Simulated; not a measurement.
Two isomers of C4H7NO: A = `CN(C)C#CO`, B = `O=C1CCCN1`.

Isolated molecules relaxed with PBE0-D4/def2-TZVP; ΔE leaves out vibrations. CBS: MP2 limit from def2 TZ/QZ plus the TZ coupled-cluster correction, frozen cores. Functionals use def2-TZVPP. B3LYP here is the variant with VWN-RPA as its local correlation; programs differ in this. Each species was taken in one conformer, which may not be the lowest.

(1) Which isomer does CCSD(T)/CBS put lower? Give the gap. (Best estimate.)

(2) Give E(B) − E(A) in kcal/mol with B3LYP-D4, HF/def2-TZVPP, PBE-D4, CCSD(T)/def2-TZVPP, B2PLYP, r2SCAN-D4, PBE0-D4. (Estimate.)

Largest T1 diagnostic: 0.013.

Answers

(1) Computed: B, by 81.1 kcal/mol.

(2) The calculation gave: B3LYP-D4 -78.8, HF/def2-TZVPP -81.3, PBE-D4 -81.5, CCSD(T)/def2-TZVPP -81.5, B2PLYP -79.3, r2SCAN-D4 -84.3, PBE0-D4 -84.6. None reverses the order clearly.

The D4 term adds −1.3 kcal/mol with B3LYP and −0.6 kcal/mol with PBE0; it sums over pairs of atoms, weighted by their polarisabilities, and B3LYP, whose exchange is more repulsive, gets the larger term. From PBE to PBE0 (25 % exact exchange), in def2-TZVPP and without D4, E(B) − E(A) moves by −3.3 kcal/mol.

Wall times of runs on species here (13 atoms): PBE-D4/def2-TZVPP single point (2 runs), 2.4 to 3.6 s each; CCSD(T)/def2-TZVPP single point (2 runs), 3.1 to 6.4 min each. They ran on 4 threads of Arm Neoverse V1 or Intel Xeon Platinum 8488C. The hosts were shared with other jobs. The program was a development build.
